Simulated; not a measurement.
Related cells compared by their volume per atom.

Cell A: Si (diamond, Fd-3m), 2 atoms in the cell, k-point mesh 10×10×10 on the run's own vectors.
```
CELL_PARAMETERS angstrom
      0.00000     2.73499     2.73499
      2.73499     0.00000     2.73499
      2.73499     2.73499     0.00000
ATOMIC_POSITIONS crystal
  Si 0.75000 0.75000 0.75000
  Si 0.50000 0.50000 0.50000
```

Cell B: Si (I4₁/amd), 2 atoms in the cell; this is a cell whose start was taken from, or built on, an entry of a structure database, and that this text hasn't matched to a measured one, k-point mesh 14×14×14 on the run's own vectors.
```
Si
1.0
    0.00000     0.00000     2.66983
   -2.39845     2.39845     1.33492
   -2.39845    -2.39845     1.33492
Si
2
Cartesian
  0.00000   0.00000   1.33492
 -2.39845   0.00000   3.33729
```

Computed with an electronic-structure code (plane waves, PAW), the program's default PAW set. Each column's cells are at rest at that level. Cells are local rest points, mostly with their start's symmetry. The meshes named are those of the closing points.

Values (Å³):

```csv
system,PBE,r2SCAN (own geometry)
A,20.46,20.17
B,15.36,15.26
```

With PBE the value of A exceeds that of B by 5.1 Å³. With r2SCAN (own geometry) the value of A exceeds that of B by 4.91 Å³.

The program is a quantum-chemistry and plane-wave code.
